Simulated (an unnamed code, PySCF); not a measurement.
Molecule: C$_{3}$H$_{7}$Si, net charge 0, doublet state. It need not be the lowest isomer of its formula. 
Structure (B3LYP-D3(BJ)/def2-TZVP (unnamed code) minimum search):
```xyz
11

C     -2.4901    -0.2358    -0.0160
C     -1.2069     0.2554    -0.1097
C     -0.0519    -0.4790     0.1304
Si     1.6677     0.1938     0.0008
H     -2.6737    -1.2663     0.2622
H     -3.3496     0.3885    -0.2161
H     -1.0939     1.2990    -0.3938
H     -0.1882    -1.5211     0.4134
H      2.4600    -0.5563    -1.0067
H      2.3851     0.0787     1.2960
H      1.6059     1.6212    -0.3948
```
Charge 0, spin multiplicity 2.
Markedly spin-contaminated UHF reference, which strains HF, MP2 and, less, CCSD(T): C=C[CH][SiH3].

Quantity: enthalpy of formation at 298 K (from the atomisation energy, B3LYP-D3(BJ)/def2-TZVP harmonic zero-point and thermal terms from PySCF, and the atoms' enthalpies of formation in the G2/97 table, which holds older values for B and Si; no spin-orbit terms, and no core term in the frozen-core levels), in kcal/mol. Correlated levels leave the core frozen unless marked. UHF or UKS for open shells. No spin-orbit coupling. Non-relativistic. The coupled-cluster limit lacks core correlation, which all-electron functionals hold. CBS(X,Y): correlation extrapolated as X^-3; Hartree-Fock from the larger set.

| level | program | enthalpy of formation at 298 K (kcal/mol) |
|---|---|---|
| HF/STO-3G | unnamed code | 78.1 |
| HF/aug-cc-pV(D+d)Z | unnamed code | 286.6 |
| HF/cc-pV(Q+d)Z | unnamed code | 272.3 |
| r2SCAN/def2-TZVPD | unnamed code | 42.4 |
| r2SCAN-D4/def2-TZVPD | unnamed code + dftd4 | 41.2 |
| PBE0-D4/def2-TZVPD | unnamed code + dftd4 | 42.6 |
| BHLYP-D4/def2-TZVPD | unnamed code + dftd4 | 62.8 |

Question: Predict the CCSD(T)/CBS(aug-cc-pV(T+d)Z,aug-cc-pV(Q+d)Z) result (unnamed code).

Answer: 49.2 kcal/mol, so BHLYP-D4/def2-TZVPD differs from it by 13.6 kcal/mol.
